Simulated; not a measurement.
# Molecular dynamics of CH2BN

Input file:

```yaml
crystal:
  periodic: [false, false, false]
  atoms:
    - { symbol: B, position_ang: [-0.744933, 1.227501, -0.317752] }
    - { symbol: C, position_ang: [-0.530207, -0.367693, -0.147658] }
    - { symbol: "N", position_ang: [0.461985, 0.380766, 0.1245] }
    - { symbol: H, position_ang: [-0.607991, -1.46089, -0.102488] }
    - { symbol: H, position_ang: [1.421155, 0.220316, 0.443399] }
basis:
  gaussian: { orbitals: def2-SVP }
hamiltonian:
  xc: pbe0
md:
  timestep: 1.0
  n_steps: 166
  ensemble: nve
  temperature: 300.0
  initial_velocities: maxwell_boltzmann
  seed: 148478
```

Run as:

```bash
$ dft run input.yaml --threads 1 --pin off --max-ram 2048MiB --backend cpu --events-out ev --progress --plain --runs-dir out
```

It starts from a relaxed structure.

Output, in part (one step line in 2, the closing report, with atoms numbered from 0):

```
md step     0: t =     0.00 fs  T =   300.0 K  F+E_penalty+E_count = -3224.94945127 eV  E_kin = 0.116334 eV  conserved = -3224.83311727 eV  (23 SCF iters)
md step     2: t =     2.00 fs  T =   163.7 K  F+E_penalty+E_count = -3224.89175597 eV  E_kin = 0.063464 eV  conserved = -3224.82829212 eV  (26 SCF iters)
md step     4: t =     4.00 fs  T =   156.9 K  F+E_penalty+E_count = -3224.89240169 eV  E_kin = 0.060855 eV  conserved = -3224.83154654 eV  (25 SCF iters)
md step     6: t =     6.00 fs  T =    75.8 K  F+E_penalty+E_count = -3224.85894870 eV  E_kin = 0.029382 eV  conserved = -3224.82956629 eV  (26 SCF iters)
md step     8: t =     8.00 fs  T =    68.6 K  F+E_penalty+E_count = -3224.85549334 eV  E_kin = 0.026590 eV  conserved = -3224.82890353 eV  (26 SCF iters)
md step    10: t =    10.00 fs  T =   180.9 K  F+E_penalty+E_count = -3224.90240674 eV  E_kin = 0.070144 eV  conserved = -3224.83226321 eV  (26 SCF iters)
md step    12: t =    12.00 fs  T =   140.9 K  F+E_penalty+E_count = -3224.88331830 eV  E_kin = 0.054648 eV  conserved = -3224.82866989 eV  (26 SCF iters)
md step    14: t =    14.00 fs  T =   202.0 K  F+E_penalty+E_count = -3224.90993924 eV  E_kin = 0.078332 eV  conserved = -3224.83160727 eV  (25 SCF iters)
md step    16: t =    16.00 fs  T =   151.6 K  F+E_penalty+E_count = -3224.88821770 eV  E_kin = 0.058779 eV  conserved = -3224.82943906 eV  (24 SCF iters)
md step    18: t =    18.00 fs  T =   166.5 K  F+E_penalty+E_count = -3224.89515107 eV  E_kin = 0.064566 eV  conserved = -3224.83058548 eV  (25 SCF iters)
md step    20: t =    20.00 fs  T =   128.5 K  F+E_penalty+E_count = -3224.88027354 eV  E_kin = 0.049834 eV  conserved = -3224.83043972 eV  (26 SCF iters)
md step    22: t =    22.00 fs  T =    93.7 K  F+E_penalty+E_count = -3224.86632999 eV  E_kin = 0.036342 eV  conserved = -3224.82998764 eV  (28 SCF iters)
md step    24: t =    24.00 fs  T =   112.8 K  F+E_penalty+E_count = -3224.87396510 eV  E_kin = 0.043746 eV  conserved = -3224.83021943 eV  (26 SCF iters)
md step    26: t =    26.00 fs  T =   140.0 K  F+E_penalty+E_count = -3224.88361531 eV  E_kin = 0.054308 eV  conserved = -3224.82930722 eV  (27 SCF iters)
md step    28: t =    28.00 fs  T =   250.2 K  F+E_penalty+E_count = -3224.92881535 eV  E_kin = 0.097009 eV  conserved = -3224.83180617 eV  (25 SCF iters)
md step    30: t =    30.00 fs  T =   201.0 K  F+E_penalty+E_count = -3224.90731689 eV  E_kin = 0.077936 eV  conserved = -3224.82938047 eV  (25 SCF iters)
md step    32: t =    32.00 fs  T =   179.6 K  F+E_penalty+E_count = -3224.90129064 eV  E_kin = 0.069631 eV  conserved = -3224.83165950 eV  (24 SCF iters)
md step    34: t =    34.00 fs  T =    68.7 K  F+E_penalty+E_count = -3224.85550317 eV  E_kin = 0.026653 eV  conserved = -3224.82884975 eV  (24 SCF iters)
md step    36: t =    36.00 fs  T =    97.1 K  F+E_penalty+E_count = -3224.86754641 eV  E_kin = 0.037641 eV  conserved = -3224.82990495 eV  (26 SCF iters)
md step    38: t =    38.00 fs  T =   167.1 K  F+E_penalty+E_count = -3224.89610018 eV  E_kin = 0.064806 eV  conserved = -3224.83129425 eV  (25 SCF iters)
md step    40: t =    40.00 fs  T =   168.5 K  F+E_penalty+E_count = -3224.89450544 eV  E_kin = 0.065348 eV  conserved = -3224.82915765 eV  (26 SCF iters)
md step    42: t =    42.00 fs  T =   225.4 K  F+E_penalty+E_count = -3224.91964475 eV  E_kin = 0.087398 eV  conserved = -3224.83224679 eV  (25 SCF iters)
md step    44: t =    44.00 fs  T =   101.8 K  F+E_penalty+E_count = -3224.86787337 eV  E_kin = 0.039493 eV  conserved = -3224.82838055 eV  (26 SCF iters)
md step    46: t =    46.00 fs  T =   152.2 K  F+E_penalty+E_count = -3224.89006585 eV  E_kin = 0.059011 eV  conserved = -3224.83105524 eV  (26 SCF iters)
md step    48: t =    48.00 fs  T =   117.9 K  F+E_penalty+E_count = -3224.87610969 eV  E_kin = 0.045723 eV  conserved = -3224.83038646 eV  (26 SCF iters)
md step    50: t =    50.00 fs  T =   107.6 K  F+E_penalty+E_count = -3224.87139373 eV  E_kin = 0.041729 eV  conserved = -3224.82966491 eV  (27 SCF iters)
md step    52: t =    52.00 fs  T =   164.0 K  F+E_penalty+E_count = -3224.89524093 eV  E_kin = 0.063614 eV  conserved = -3224.83162684 eV  (26 SCF iters)
md step    54: t =    54.00 fs  T =    98.4 K  F+E_penalty+E_count = -3224.86619616 eV  E_kin = 0.038139 eV  conserved = -3224.82805679 eV  (25 SCF iters)
md step    56: t =    56.00 fs  T =   242.3 K  F+E_penalty+E_count = -3224.92635080 eV  E_kin = 0.093948 eV  conserved = -3224.83240258 eV  (26 SCF iters)
md step    58: t =    58.00 fs  T =   186.5 K  F+E_penalty+E_count = -3224.90164308 eV  E_kin = 0.072327 eV  conserved = -3224.82931630 eV  (25 SCF iters)
md step    60: t =    60.00 fs  T =   174.9 K  F+E_penalty+E_count = -3224.89901877 eV  E_kin = 0.067837 eV  conserved = -3224.83118218 eV  (26 SCF iters)
md step    62: t =    62.00 fs  T =   108.4 K  F+E_penalty+E_count = -3224.87220048 eV  E_kin = 0.042039 eV  conserved = -3224.83016189 eV  (27 SCF iters)
md step    64: t =    64.00 fs  T =    50.0 K  F+E_penalty+E_count = -3224.84782710 eV  E_kin = 0.019399 eV  conserved = -3224.82842782 eV  (26 SCF iters)
md step    66: t =    66.00 fs  T =   176.4 K  F+E_penalty+E_count = -3224.90015671 eV  E_kin = 0.068388 eV  conserved = -3224.83176896 eV  (24 SCF iters)
md step    68: t =    68.00 fs  T =   188.8 K  F+E_penalty+E_count = -3224.90239359 eV  E_kin = 0.073204 eV  conserved = -3224.82918965 eV  (26 SCF iters)
md step    70: t =    70.00 fs  T =   240.9 K  F+E_penalty+E_count = -3224.92520725 eV  E_kin = 0.093402 eV  conserved = -3224.83180476 eV  (26 SCF iters)
md step    72: t =    72.00 fs  T =   145.2 K  F+E_penalty+E_count = -3224.88601111 eV  E_kin = 0.056323 eV  conserved = -3224.82968814 eV  (26 SCF iters)
md step    74: t =    74.00 fs  T =    99.8 K  F+E_penalty+E_count = -3224.86850678 eV  E_kin = 0.038719 eV  conserved = -3224.82978814 eV  (25 SCF iters)
md step    76: t =    76.00 fs  T =   105.3 K  F+E_penalty+E_count = -3224.87137604 eV  E_kin = 0.040815 eV  conserved = -3224.83056104 eV  (26 SCF iters)
md step    78: t =    78.00 fs  T =   126.4 K  F+E_penalty+E_count = -3224.87924640 eV  E_kin = 0.049012 eV  conserved = -3224.83023464 eV  (24 SCF iters)
md step    80: t =    80.00 fs  T =   164.8 K  F+E_penalty+E_count = -3224.89468885 eV  E_kin = 0.063891 eV  conserved = -3224.83079824 eV  (25 SCF iters)
md step    82: t =    82.00 fs  T =   141.0 K  F+E_penalty+E_count = -3224.88409581 eV  E_kin = 0.054677 eV  conserved = -3224.82941914 eV  (27 SCF iters)
md step    84: t =    84.00 fs  T =   196.0 K  F+E_penalty+E_count = -3224.90743957 eV  E_kin = 0.075992 eV  conserved = -3224.83144764 eV  (26 SCF iters)
md step    86: t =    86.00 fs  T =   143.5 K  F+E_penalty+E_count = -3224.88466566 eV  E_kin = 0.055660 eV  conserved = -3224.82900599 eV  (26 SCF iters)
md step    88: t =    88.00 fs  T =   182.6 K  F+E_penalty+E_count = -3224.90275566 eV  E_kin = 0.070819 eV  conserved = -3224.83193668 eV  (25 SCF iters)
md step    90: t =    90.00 fs  T =   104.8 K  F+E_penalty+E_count = -3224.87008052 eV  E_kin = 0.040632 eV  conserved = -3224.82944840 eV  (26 SCF iters)
md step    92: t =    92.00 fs  T =    89.3 K  F+E_penalty+E_count = -3224.86403535 eV  E_kin = 0.034624 eV  conserved = -3224.82941117 eV  (26 SCF iters)
md step    94: t =    94.00 fs  T =   168.1 K  F+E_penalty+E_count = -3224.89679059 eV  E_kin = 0.065190 eV  conserved = -3224.83160045 eV  (25 SCF iters)
md step    96: t =    96.00 fs  T =   164.7 K  F+E_penalty+E_count = -3224.89219826 eV  E_kin = 0.063884 eV  conserved = -3224.82831422 eV  (26 SCF iters)
md step    98: t =    98.00 fs  T =   285.2 K  F+E_penalty+E_count = -3224.94363241 eV  E_kin = 0.110608 eV  conserved = -3224.83302491 eV  (25 SCF iters)
md step   100: t =   100.00 fs  T =   151.9 K  F+E_penalty+E_count = -3224.88779493 eV  E_kin = 0.058920 eV  conserved = -3224.82887478 eV  (27 SCF iters)
md step   102: t =   102.00 fs  T =   119.0 K  F+E_penalty+E_count = -3224.87636997 eV  E_kin = 0.046128 eV  conserved = -3224.83024197 eV  (26 SCF iters)
md step   104: t =   104.00 fs  T =    85.6 K  F+E_penalty+E_count = -3224.86395459 eV  E_kin = 0.033187 eV  conserved = -3224.83076771 eV  (26 SCF iters)
md step   106: t =   106.00 fs  T =    65.5 K  F+E_penalty+E_count = -3224.85393385 eV  E_kin = 0.025403 eV  conserved = -3224.82853093 eV  (26 SCF iters)
md step   108: t =   108.00 fs  T =   202.6 K  F+E_penalty+E_count = -3224.91092763 eV  E_kin = 0.078582 eV  conserved = -3224.83234557 eV  (26 SCF iters)
md step   110: t =   110.00 fs  T =   138.1 K  F+E_penalty+E_count = -3224.88223418 eV  E_kin = 0.053569 eV  conserved = -3224.82866492 eV  (25 SCF iters)
md step   112: t =   112.00 fs  T =   203.3 K  F+E_penalty+E_count = -3224.91036826 eV  E_kin = 0.078848 eV  conserved = -3224.83152043 eV  (24 SCF iters)
md step   114: t =   114.00 fs  T =   148.0 K  F+E_penalty+E_count = -3224.88705316 eV  E_kin = 0.057374 eV  conserved = -3224.82967944 eV  (25 SCF iters)
md step   116: t =   116.00 fs  T =   138.9 K  F+E_penalty+E_count = -3224.88429350 eV  E_kin = 0.053862 eV  conserved = -3224.83043119 eV  (25 SCF iters)
md step   118: t =   118.00 fs  T =   142.2 K  F+E_penalty+E_count = -3224.88602431 eV  E_kin = 0.055130 eV  conserved = -3224.83089470 eV  (25 SCF iters)
md step   120: t =   120.00 fs  T =    70.4 K  F+E_penalty+E_count = -3224.85587825 eV  E_kin = 0.027299 eV  conserved = -3224.82857974 eV  (25 SCF iters)
md step   122: t =   122.00 fs  T =   156.2 K  F+E_penalty+E_count = -3224.89215192 eV  E_kin = 0.060566 eV  conserved = -3224.83158574 eV  (25 SCF iters)
md step   124: t =   124.00 fs  T =   157.0 K  F+E_penalty+E_count = -3224.88958695 eV  E_kin = 0.060896 eV  conserved = -3224.82869111 eV  (26 SCF iters)
md step   126: t =   126.00 fs  T =   248.4 K  F+E_penalty+E_count = -3224.92816757 eV  E_kin = 0.096309 eV  conserved = -3224.83185903 eV  (26 SCF iters)
md step   128: t =   128.00 fs  T =   202.0 K  F+E_penalty+E_count = -3224.90842730 eV  E_kin = 0.078321 eV  conserved = -3224.83010636 eV  (26 SCF iters)
md step   130: t =   130.00 fs  T =   141.4 K  F+E_penalty+E_count = -3224.88474409 eV  E_kin = 0.054835 eV  conserved = -3224.82990932 eV  (27 SCF iters)
md step   132: t =   132.00 fs  T =   103.0 K  F+E_penalty+E_count = -3224.87100774 eV  E_kin = 0.039925 eV  conserved = -3224.83108322 eV  (26 SCF iters)
md step   134: t =   134.00 fs  T =    66.7 K  F+E_penalty+E_count = -3224.85459632 eV  E_kin = 0.025859 eV  conserved = -3224.82873737 eV  (26 SCF iters)
md step   136: t =   136.00 fs  T =   169.9 K  F+E_penalty+E_count = -3224.89750365 eV  E_kin = 0.065887 eV  conserved = -3224.83161657 eV  (26 SCF iters)
md step   138: t =   138.00 fs  T =   158.7 K  F+E_penalty+E_count = -3224.89083539 eV  E_kin = 0.061531 eV  conserved = -3224.82930481 eV  (26 SCF iters)
md step   140: t =   140.00 fs  T =   213.0 K  F+E_penalty+E_count = -3224.91406007 eV  E_kin = 0.082608 eV  conserved = -3224.83145244 eV  (25 SCF iters)
md step   142: t =   142.00 fs  T =   139.8 K  F+E_penalty+E_count = -3224.88382486 eV  E_kin = 0.054205 eV  conserved = -3224.82961975 eV  (25 SCF iters)
md step   144: t =   144.00 fs  T =   131.6 K  F+E_penalty+E_count = -3224.88158573 eV  E_kin = 0.051020 eV  conserved = -3224.83056601 eV  (27 SCF iters)
md step   146: t =   146.00 fs  T =   119.1 K  F+E_penalty+E_count = -3224.87650533 eV  E_kin = 0.046186 eV  conserved = -3224.83031946 eV  (26 SCF iters)
md step   148: t =   148.00 fs  T =    97.1 K  F+E_penalty+E_count = -3224.86664177 eV  E_kin = 0.037671 eV  conserved = -3224.82897043 eV  (27 SCF iters)
md step   150: t =   150.00 fs  T =   184.6 K  F+E_penalty+E_count = -3224.90375973 eV  E_kin = 0.071567 eV  conserved = -3224.83219311 eV  (26 SCF iters)
md step   152: t =   152.00 fs  T =   118.5 K  F+E_penalty+E_count = -3224.87392786 eV  E_kin = 0.045962 eV  conserved = -3224.82796635 eV  (26 SCF iters)
md step   154: t =   154.00 fs  T =   231.1 K  F+E_penalty+E_count = -3224.92201753 eV  E_kin = 0.089618 eV  conserved = -3224.83239983 eV  (26 SCF iters)
md step   156: t =   156.00 fs  T =   180.4 K  F+E_penalty+E_count = -3224.89960218 eV  E_kin = 0.069967 eV  conserved = -3224.82963514 eV  (26 SCF iters)
md step   158: t =   158.00 fs  T =   156.7 K  F+E_penalty+E_count = -3224.89059387 eV  E_kin = 0.060783 eV  conserved = -3224.82981095 eV  (25 SCF iters)
md step   160: t =   160.00 fs  T =   149.2 K  F+E_penalty+E_count = -3224.88974666 eV  E_kin = 0.057846 eV  conserved = -3224.83190077 eV  (26 SCF iters)
md step   162: t =   162.00 fs  T =    45.1 K  F+E_penalty+E_count = -3224.84504705 eV  E_kin = 0.017482 eV  conserved = -3224.82756507 eV  (25 SCF iters)
md step   164: t =   164.00 fs  T =   180.5 K  F+E_penalty+E_count = -3224.90226389 eV  E_kin = 0.070004 eV  conserved = -3224.83225952 eV  (26 SCF iters)
md step   166: t =   166.00 fs  T =   156.6 K  F+E_penalty+E_count = -3224.88981268 eV  E_kin = 0.060715 eV  conserved = -3224.82909818 eV  (25 SCF iters)
Total energy: -3224.88983481 eV, -118.5125155205 hartree
Atom 0 at    -0.759317     1.225342    -0.322945 Å, force     0.273652    -0.051228     0.147376 eV/Å
Atom 1 at    -0.536684    -0.357393    -0.146085 Å, force     0.554772    -0.718839     0.090430 eV/Å
Atom 2 at     0.475952     0.373010     0.131369 Å, force     0.572266    -0.009970     0.090006 eV/Å
Atom 3 at    -0.637684    -1.475476    -0.146747 Å, force     0.081195     0.804525     0.064284 eV/Å
Atom 4 at     1.488201     0.243097     0.429152 Å, force    -1.481886    -0.024490    -0.392096 eV/Å
Dipole moment:     0.715374    -0.987686     0.280180 e Å
```

The run went to its last step. The conserved energy stayed within 1.2 meV per atom of its start (net change 0.8 meV per atom), so the integration is sound. Over the second half the temperature averaged 0.50 of the 300 K drawn at the start: a run that starts near a minimum puts about half its kinetic energy into the potential. A run of 0.17 ps of so small a system gives no equilibrium averages.

The same pairs are bonded in the first frame and the last. Pairs count as bonded within 1.25 times the sum of covalent radii (0.12 Å more for H–H).

Last frame:

```xyz
5
Properties=species:S:1:pos:R:3
B -0.759 1.225 -0.323
C -0.537 -0.357 -0.146
N 0.476 0.373 0.131
H -0.638 -1.476 -0.147
H 1.488 0.243 0.429
```

The run took 2.3 min on 1 thread of Arm Neoverse V2 (shared host), peak memory 0.091 GiB.
